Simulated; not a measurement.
**C₂H₂F−: geometry optimisation**

Aim: relax C₂H₂F− at this level.

The runs use an electronic-structure code; RKS PBE0-D4/def2-TZVPD.

### 1 Where the work starts

5 atoms, charge -1, spin multiplicity 1.

Atoms are counted from 1 here; the program's logs count them from 0.

Bond lengths: C2–C3 1.237 Å, C2–H4 1.252 Å, C3–H5 1.080 Å. Angles: C3–C2–H4 180.0°, C2–C3–H5 180.0°.

Geometry (Å):

```xyz
5
C2H2F
F     0.2950   -0.0093   -2.4910
C    -0.0055    0.0005    0.0514
C    -0.1517    0.0045    1.2796
H     0.1417   -0.0043   -1.1921
H    -0.2795    0.0087    2.3520
```

### 2 Relaxation

File input.yaml:

```yaml
crystal:
  periodic: [false, false, false]
  atoms:
    - { symbol: F, position_ang: [0.295025, -0.009346, -2.491001] }
    - { symbol: C, position_ang: [-0.005528, 0.000467, 0.05142] }
    - { symbol: C, position_ang: [-0.15172, 0.004473, 1.279625] }
    - { symbol: H, position_ang: [0.141744, -0.004314, -1.192059] }
    - { symbol: H, position_ang: [-0.279521, 0.00872, 2.352016] }
total_charge: -1
basis:
  gaussian: { orbitals: def2-TZVPD }
hamiltonian:
  xc: pbe0
  dispersion: d4
output:
  forces: true
relax:
  f_tol: 0.003
  max_steps: 120
```

Started as:

```bash
$ dft run input.yaml --threads 1 --pin off --max-ram 2560MiB --backend cpu --events-out ev --progress --plain --runs-dir out
```

Log:

```text
Warning: RAYON_NUM_THREADS=1 ignored (pool sized by the plan → 1); use --threads N
The last accepted step is kept in <dir> (removed where the run ends without a failure and the disk answers)
Engine: dft, x86_64-unknown-linux-gnu
Functional definition: PBE0
  parameter a = 0.25
  parameter kappa = 0.804
  parameter beta = 0.06672455060314922
  exchange = (1 - a)*pbe_x(kappa = kappa, mu = beta*pi^2/3) + a*exact_x
  correlation = pbe_c(beta = beta)
647 factors; their error is unknown
mean field evaluation 1: about -4816.9452 eV, gradient 3.0e1 eV
mean field evaluation 2: about -4815.8499 eV, gradient 3.8e1 eV
mean field evaluation 4: about -4818.8937 eV, gradient 1.9e0 eV
mean field evaluation 8: about -4818.9121 eV, gradient 3.6e-2 eV
mean field -4818.91205484 eV, -177.0917516395 hartree, gradient 7.7e-6 eV, S^2 0.000000; 0 other end points of the search recorded, 0 dependent functions left out
the calculation of the forces begins
reference -4818.91208345 eV, -177.0917526907 hartree; 12, 12 occupied and 120, 120 virtual orbitals, 647 factors
relax step   1: F+E_penalty+E_count = -4818.95559509 eV  Δ(F+E_penalty+E_count) = +0.000e0 eV  max|allowed force component| = 1.738e0 eV/Å  Δτ_max = 0.0000 Å  (30 SCF iters, accepted)
these checks for a lower state are left out or cut short: starts, cluster_reference, orbital_swaps, neighbouring_geometries, increment
647 factors; their error is unknown
mean field evaluation 16: about -4818.9077 eV, gradient 7.3e0 eV
mean field -4818.94093187 eV, -177.0928128508 hartree, gradient 1.3e-5 eV, S^2 0.000000; 0 other end points of the search recorded, 0 dependent functions left out
the calculation of the forces begins
reference -4818.94096039 eV, -177.0928138990 hartree; 12, 12 occupied and 120, 120 virtual orbitals, 647 factors
relax step   2: F+E_penalty+E_count = -4818.98475572 eV  Δ(F+E_penalty+E_count) = -2.916e-2 eV  max|allowed force component| = 1.402e-1 eV/Å  Δτ_max = 0.0271 Å  (36 SCF iters, accepted)
these checks for a lower state are left out or cut short: starts, cluster_reference, orbital_swaps, neighbouring_geometries, increment
647 factors; their error is unknown
mean field -4818.94205148 eV, -177.0928539957 hartree, gradient 1.3e-5 eV, S^2 0.000000; 0 other end points of the search recorded, 0 dependent functions left out
the calculation of the forces begins
reference -4818.94208004 eV, -177.0928550454 hartree; 12, 12 occupied and 120, 120 virtual orbitals, 647 factors
relax step   3: F+E_penalty+E_count = -4818.98593877 eV  Δ(F+E_penalty+E_count) = -1.183e-3 eV  max|allowed force component| = 1.533e-1 eV/Å  Δτ_max = 0.0076 Å  (37 SCF iters, accepted)
these checks for a lower state are left out or cut short: starts, cluster_reference, orbital_swaps, neighbouring_geometries, increment
647 factors; their error is unknown
mean field evaluation 32: about -4818.9431 eV, gradient 4.0e-1 eV
mean field -4818.94327869 eV, -177.0928990948 hartree, gradient 1.3e-5 eV, S^2 0.000000; 0 other end points of the search recorded, 0 dependent functions left out
the calculation of the forces begins
reference -4818.94330740 eV, -177.0929001498 hartree; 12, 12 occupied and 120, 120 virtual orbitals, 647 factors
relax step   4: F+E_penalty+E_count = -4818.98723650 eV  Δ(F+E_penalty+E_count) = -1.298e-3 eV  max|allowed force component| = 1.534e-1 eV/Å  Δτ_max = 0.0088 Å  (37 SCF iters, accepted)
these checks for a lower state are left out or cut short: starts, cluster_reference, orbital_swaps, neighbouring_geometries, increment
647 factors; their error is unknown
mean field -4818.94608231 eV, -177.0930021259 hartree, gradient 1.2e-5 eV, S^2 0.000000; 0 other end points of the search recorded, 0 dependent functions left out
the calculation of the forces begins
reference -4818.94611151 eV, -177.0930031992 hartree; 12, 12 occupied and 120, 120 virtual orbitals, 647 factors
relax step   5: F+E_penalty+E_count = -4818.99003579 eV  Δ(F+E_penalty+E_count) = -2.799e-3 eV  max|allowed force component| = 1.346e-1 eV/Å  Δτ_max = 0.0226 Å  (36 SCF iters, accepted)
these checks for a lower state are left out or cut short: starts, cluster_reference, orbital_swaps, neighbouring_geometries, increment
647 factors; their error is unknown
mean field -4818.94886542 eV, -177.0931044035 hartree, gradient 1.5e-5 eV, S^2 0.000000; 0 other end points of the search recorded, 0 dependent functions left out
the calculation of the forces begins
reference -4818.94889569 eV, -177.0931055156 hartree; 12, 12 occupied and 120, 120 virtual orbitals, 647 factors
relax step   6: F+E_penalty+E_count = -4818.99305810 eV  Δ(F+E_penalty+E_count) = -3.022e-3 eV  max|allowed force component| = 7.300e-2 eV/Å  Δτ_max = 0.0424 Å  (36 SCF iters, accepted)
these checks for a lower state are left out or cut short: starts, cluster_reference, orbital_swaps, neighbouring_geometries, increment
647 factors; their error is unknown
mean field -4818.94924410 eV, -177.0931183197 hartree, gradient 1.2e-5 eV, S^2 0.000000; 0 other end points of the search recorded, 0 dependent functions left out
the calculation of the forces begins
reference -4818.94927460 eV, -177.0931194404 hartree; 12, 12 occupied and 120, 120 virtual orbitals, 647 factors
relax step   7: F+E_penalty+E_count = -4818.99345400 eV  Δ(F+E_penalty+E_count) = -3.959e-4 eV  max|allowed force component| = 9.420e-3 eV/Å  Δτ_max = 0.0107 Å  (37 SCF iters, accepted)
these checks for a lower state are left out or cut short: starts, cluster_reference, orbital_swaps, neighbouring_geometries, increment
647 factors; their error is unknown
mean field evaluation 64: about -4818.9492 eV, gradient 1.2e-5 eV
mean field -4818.94923372 eV, -177.0931179383 hartree, gradient 1.2e-5 eV, S^2 0.000000; 0 other end points of the search recorded, 0 dependent functions left out
the calculation of the forces begins
reference -4818.94926426 eV, -177.0931190605 hartree; 12, 12 occupied and 120, 120 virtual orbitals, 647 factors
relax step   8: F+E_penalty+E_count = -4818.99346045 eV  Δ(F+E_penalty+E_count) = -6.446e-6 eV  max|allowed force component| = 1.324e-3 eV/Å  Δτ_max = 0.0017 Å  (38 SCF iters, accepted)
647 factors; their error is unknown
mean field -4818.94923372 eV, -177.0931179383 hartree, gradient 1.2e-5 eV, S^2 0.000000; 1 other end points of the search recorded, 0 dependent functions left out
the calculation of the forces begins
reference -4818.94926426 eV, -177.0931190605 hartree; 12, 12 occupied and 120, 120 virtual orbitals, 647 factors
Total energy: -4818.99349098 eV, -177.0947443626 hartree
Atom 0 at     0.287853    -0.008955    -2.425901 Å, force     0.000039    -0.000019    -0.000477 eV/Å
Atom 1 at    -0.008247     0.000243     0.069082 Å, force    -0.000110     0.000009     0.001324 eV/Å
Atom 2 at    -0.152001     0.004737     1.281081 Å, force     0.000029    -0.000021    -0.000182 eV/Å
Atom 3 at     0.149986    -0.004682    -1.264343 Å, force    -0.000008     0.000026    -0.000007 eV/Å
Atom 4 at    -0.277591     0.008656     2.340082 Å, force     0.000050     0.000005    -0.000657 eV/Å
Dipole moment:    -0.074550     0.002321     0.628431 e Å
```

Run time: 14 s. Hardware: 1 thread of Intel Xeon Platinum 8488C (Sapphire Rapids), shared host; peak memory 0.2 GiB.

Step by step:

```
step  energy from step 1 (eV)  largest force component (eV/Å)
   1                   0.0000                          1.7384
   2                  -0.0292                          0.1402
   3                  -0.0303                          0.1533
   4                  -0.0316                          0.1534
   5                  -0.0344                          0.1346
   6                  -0.0375                          0.0730
   7                  -0.0379                          0.0094
   8                  -0.0379                          0.0013
```

Bond lengths before and after, largest changes first:

```
 bond  before (Å)  after (Å)  change (Å)
F1–H4       1.308      1.170      -0.138
C2–H4       1.252      1.343      +0.091
C2–C3       1.237      1.221      -0.016
C3–H5       1.080      1.066      -0.014
```

### 3 Results

| quantity | value |
| --- | --- |
| energy gained | 0.0379 eV |
| root mean square move | 0.045 Å |

**Reading.** Bond lengths: F1–H4 1.170 Å, C2–C3 1.221 Å, C2–H4 1.343 Å, C3–H5 1.066 Å. Angles: C3–C2–H4 180.0°, C2–C3–H5 180.0°, F1–H4–C2 180.0°. No frequencies were computed here.
